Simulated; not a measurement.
## Cs₂AgBiBr₆ (Fm-3m, No. 225)

These are dielectric-dependent PBEsol hybrid (plane waves, PAW) values and carry that method's errors.

Numerical settings: plane-wave cutoff 460 eV, 4×4×4 k mesh, Fermi–Dirac smearing 0.01 eV, no spin polarisation, exact-exchange fraction 0.192 as found, scalar-relativistic PAW data made under PBE.

Cell (measured lattice):

```
CELL_PARAMETERS angstrom
      0.00000     5.61610     5.61610
      5.61610     0.00000     5.61610
      5.61610     5.61610     0.00000
ATOMIC_POSITIONS crystal
  Bi 0.00000 0.00000 0.00000
  Ag 0.50000 0.50000 0.50000
  Cs 0.25000 0.25000 0.25000
  Cs 0.75000 0.75000 0.75000
  Br 0.25055 0.74945 0.25055
  Br 0.25055 0.74945 0.74945
  Br 0.74945 0.25055 0.74945
  Br 0.74945 0.25055 0.25055
  Br 0.25055 0.25055 0.74945
  Br 0.74945 0.74945 0.25055
```

For Cs₂AgBiBr₆ (Fm-3m, No. 225), the band gap is 2.30 eV (on the SCF k mesh) and the smallest direct gap on the k points sampled comes out as 3.57 eV. The Γ–Γ gap is 4.22 eV.

Note: cell and atoms aren't relaxed at this level (largest force component 0.15 eV/Å).

Spin–orbit coupling is not included; with these elements it can move the gap by several tenths of an eV or more.

Static lattice: no zero-point or thermal effects.

Computing time: about 14 core-minutes (a rough figure).
